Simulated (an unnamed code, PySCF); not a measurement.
Wanted: the gas-phase enthalpy of formation of C/C=C(/[SiH3])CC [[(E)-pent-2-en-3-yl]silane] at 298 K. Reaction (SMILES): C/C=C(/[SiH3])CC + 4 C (CH4) → C=C (C2H4) [ethene] + 3 CC (C2H6) [ethane] + C[SiH3] [methylsilane]; bond separation energy.

Geometries: B3LYP-D3(BJ)/def2-TZVP minima from the unnamed code, one conformer each, not searched for the lowest. Valence correlation only, unless marked. Open shells are spin-unrestricted. No spin-orbit coupling. Non-relativistic. Basis-set limits of correlation are two-point, X^-3; Hartree-Fock from the larger set. The bracket is a focal-point correction in the basis named. Thermal terms are rigid-rotor harmonic-oscillator values from B3LYP-D3(BJ) frequencies (unnamed code or PySCF) at 298.15 K and 1 atm. 1 Eh = 627.5095 kcal/mol. PBE is always shown; the other two functionals were drawn at random. The atomisation route leaves out scalar relativity and anharmonic zero-point terms, the atoms' spin-orbit terms, and in the frozen-core level the core correlation. Atomic data: G2/97 table in ASE, which holds older values for B and Si.

Tabulated enthalpies of formation of the partners: C (CH4) -17.8 kcal/mol, ATcT 1.112; C=C (C2H4) 12.6 kcal/mol, ATcT 1.112; CC (C2H6) -20.0 kcal/mol, ATcT 1.112; C[SiH3] -7.0 kcal/mol, G2/97 table. G2/97 and CRC values are older and not checked against later work.

| level | computed ΔH of the reaction (kcal/mol) | ΔHf by atomisation and measured atoms (kcal/mol) |
|---|---|---|
| PBE/def2-TZVPD (unnamed code) | 11.5 | -9.6 |
| r2SCAN-D4/def2-TZVPD (unnamed code + dftd4) | 14.5 | 2.2 |
| B3LYP-D3(BJ)/def2-TZVPD (unnamed code + dftd3) | 13.7 | 0.3 |
| RI-MP2/CBS(cc-pV(T+d)Z,cc-pV(Q+d)Z)+[CCSD(T)-MP2]/cc-pV(T+d)Z (unnamed code) | 13.3 | 2.9 |

Question: Derive ΔHf from the reaction at each level, and compare how far the levels part by the two routes.

Answer: 
The partners sum to 16.8 kcal/mol (products minus other reactants), so ΔHf = (16.8 - ΔH):
- PBE/def2-TZVPD: 5.3
- r2SCAN-D4/def2-TZVPD: 2.3
- B3LYP-D3(BJ)/def2-TZVPD: 3.1
- RI-MP2/CBS(cc-pV(T+d)Z,cc-pV(Q+d)Z)+[CCSD(T)-MP2]/cc-pV(T+d)Z: 3.5
All levels span 3.0 kcal/mol by the reaction and 12.5 by atomisation; without PBE they span 1.2 and 2.6. The target has no sound value in the tables used.
